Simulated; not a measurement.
System: Br, charge 0, doublet.

Property: first ionisation energy (Br+ (triplet) against Br (doublet)), in eV. Radicals and triplets start from unrestricted determinants; spin-orbit coupling is neglected. Cores are frozen in correlated methods (noble-gas shells, and filled d and f shells in the p block). No relativity. CBS(X,Y): correlation extrapolated as X^-3, Hartree-Fock from the larger set. A bracket is a step between two methods taken in the basis named. Double hybrids freeze cores in their MP2 part. Spin-orbit terms, left out, reach several kcal/mol for Br and I, and more for heavier atoms.

Measured: 11.81 eV (NIST values in pymatgen's periodic table), between the lowest fine-structure levels.

Q: What does PBE/def2-TZVPD give here, and how do the other levels compare?

A: PBE gives 11.82 eV, 0.01 eV above it. Errors of the others: r2SCAN/def2-TZVPD 0.09; PBE0/def2-TZVPD 0.02; wB97M-V/def2-TZVPD -0.01; B2PLYP/def2-TZVPD -0.04; CCSD(T)/CBS(aug-cc-pVTZ,aug-cc-pVQZ) 0.05; CCSD(T)/CBS(aug-cc-pVTZ,aug-cc-pVQZ) + [CCSDT(Q) - CCSD(T)]/aug-cc-pVQZ + [CCSDTQ - CCSDT(Q)]/aug-cc-pVTZ 0.05 eV. Nearer than PBE: none.
